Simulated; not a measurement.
Process, species as SMILES: C#N (CHN) → [C-]#[NH+] (CHN)

Wanted: isomerisation energy (electronic), in kcal/mol. Terms: no spin-orbit coupling; six Cartesian d functions in 6-31G* and its kin unless marked 5d; no dispersion term unless named; valence correlation only; non-relativistic. CBS marks a two-point X^-3 extrapolation of the correlation energy; Hartree-Fock from the larger set (for Q and 5 zeta extrapolated as (X+1)exp(-9√X)). Ab initio and DFT rows: single points at B3LYP-D3(BJ) geometries.

```tsv
species	coefficient	E at B3LYP/6-31G*, Eh	E at wB97X-V/def2-TZVPD, Eh
C#N (CHN)	-1	-93.42233	-93.42985
[C-]#[NH+] (CHN)	+1	-93.39577	-93.40877
```

Coupled cluster is a level with limits of its own, used here on species with T1 under 0.025 (0.045 for open shells) and stable references: CCSD(T)/CBS(cc-pVQZ,cc-pV5Z). Value to compare with, CCSD(T)/CBS(cc-pVQZ,cc-pV5Z): 14.9 kcal/mol. 1 Eh = 627.5095 kcal/mol.

**Question.** Compute it at each level from the table, and compare with CCSD(T)/CBS(cc-pVQZ,cc-pV5Z).

**Answer.** 
- B3LYP/6-31G*: the sum of coefficient times E is 0.02656 Eh, or 16.67 kcal/mol. Result: 16.7 kcal/mol. Its difference against CCSD(T)/CBS(cc-pVQZ,cc-pV5Z) is 1.8 kcal/mol.
- wB97X-V/def2-TZVPD: the sum of coefficient times E is 0.02108 Eh, or 13.23 kcal/mol. Result: 13.2 kcal/mol. Its difference against CCSD(T)/CBS(cc-pVQZ,cc-pV5Z) is -1.7 kcal/mol.
